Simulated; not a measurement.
HAl–AlH, singlet: the ladder up to full CI

Geometry: a point of a bend scan, not a stationary point.

```xyz
4

Al    0.0000   -0.3687    1.2739
Al    0.0000    0.3574   -1.2588
H     0.0000    1.0691    2.0255
H     0.0000   -0.7655   -2.4299
```

Basis 6-31G. Only valence electrons are correlated (noble-gas cores frozen), which leaves 8 electrons in 20 orbitals. Prefix R: restricted or restricted open-shell reference; prefix U: unrestricted. Active spaces: valence = (8e, 10o) chosen from the atoms' valence shells; pair = (2e, 2o) about the gap.

Full CI is exact within this basis and frozen core; it isn't the basis-set limit. The frozen core follows each run's orbitals, which can shift R against U totals by a few meV.

Unrestricted rows (U) aren't spin-pure: their determinants' ⟨S²⟩ exceeds S(S+1) by up to 0.68, so they mix in states of higher spin.

* UHF ⟨S²⟩: 0.677
* T1 diagnostic (RCCSD): 0.0321
* largest doubles amplitude (RCCSD): 0.235

```
                   level  E − E(full CI) (kJ/mol)  share of correlation (%)  wall time
                     RHF                    271.8                      0.00          –
                     UHF                    242.6                     10.71          –
                    RMP2                     93.7                     65.51          –
                    UMP2                    104.1                     61.71          –
                    CISD                     29.2                     89.25     0.54 s
                   RCCSD                      9.7                     96.41          –
                   UCCSD                     13.5                     95.03          –
                RCCSD(T)                      3.3                     98.78     0.51 s
                UCCSD(T)                      5.5                     97.97      2.3 s
                 BCCD(T)                      3.6                     98.68     0.39 s
                  RCCSDT                      0.8                     99.71          –
                  UCCSDT                      1.0                     99.63          –
               RCCSDT(Q)                      0.2                     99.94      0.9 s
               UCCSDT(Q)                      0.2                     99.93      4.5 s
                 RCCSDTQ                      0.0                     99.99        8 s
     CASSCF (pair space)                    206.1                     24.16          –
     NEVPT2 (pair space)                     68.6                     74.75     0.45 s
     MRCISD (pair space)                     16.4                     93.95          –
   MRCISD+Q (pair space)                      1.3                     99.51      0.6 s
  CASSCF (valence space)                     52.9                     80.54          –
  NEVPT2 (valence space)                     17.0                     93.76      4.3 s
  MRCISD (valence space)                      2.0                     99.26          –
MRCISD+Q (valence space)                      1.0                     99.62      8.5 s
```

The correlation energy at full CI, counted from RHF, is -2.817 eV. That run took 72 s on 1 thread of Arm Neoverse V1, shared host over 11,765,097 determinants.

Times hold each run's SCF and search for its determinant on a shared host, so for small cases they say little of a method's own cost; they ran on 1 thread of Arm Neoverse V1.

The full-CI state has the irrep A' of Cs, in the program's axes.

Natural occupations of full CI about the gap: 1.964 1.963 1.939 1.794 0.166 0.040 0.037 0.026 0.023 0.020; effectively unpaired electrons, Σ n²(2−n)², 0.27.
